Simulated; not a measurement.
Program: an electronic-structure code.

The input (input.yaml):

```yaml
crystal:
  periodic: [false, false, false]
  atoms:
    - { symbol: B, position_ang: [-0.113029, -0.930855, -0.031694] }
    - { symbol: O, position_ang: [-0.320936, 0.113919, 0.805022] }
    - { symbol: H, position_ang: [-1.116231, 0.005354, 1.347075] }
    - { symbol: H, position_ang: [0.848558, -0.868761, -0.737477] }
    - { symbol: H, position_ang: [-0.867137, -1.863988, -0.044929] }
    - { symbol: H, position_ang: [0.43038, 3.260644, 1.682909] }
    - { symbol: H, position_ang: [0.350094, 2.564488, 1.434695] }
basis:
  gaussian: { orbitals: "6-31G*" }
hamiltonian:
  xc: b3lyp
neb:
  order_check: false
  images: 5
  f_tol: 0.03
  max_iterations: 8
  final_atoms:
    - { symbol: B, position_ang: [-0.04843341, 0.14232067, -0.07378743] }
    - { symbol: O, position_ang: [-0.09880639, 0.24856686, 1.65864466] }
    - { symbol: H, position_ang: [-1.00031249, 0.52187253, 1.89967817] }
    - { symbol: H, position_ang: [1.10414524, -0.14919462, -0.25478513] }
    - { symbol: H, position_ang: [-0.85936771, -0.72270982, -0.27589074] }
    - { symbol: H, position_ang: [-0.37035971, 1.25719617, -0.41345176] }
    - { symbol: H, position_ang: [0.48483348, 0.98274922, 1.91519322] }
  initial_path: idpp
  relax_end_points: true
```

Launched with:

```bash
$ dft run input.yaml --threads 1 --pin off --max-ram 2048MiB --backend cpu --events-out ev --progress --plain --runs-dir out
```

Problem. What does the program answer?

Solution. The input was rejected before any iteration.

```
Error: invalid value for `basis.gaussian`: such a run doesn't read neb.relax_end_points; remove what it names
```

Timing: the B3LYP/6-31G* path search behind this (7 atoms in its input) lasted 0.02 s of wall time on one thread of Arm Neoverse V1. The host was shared, and the program was a development build.
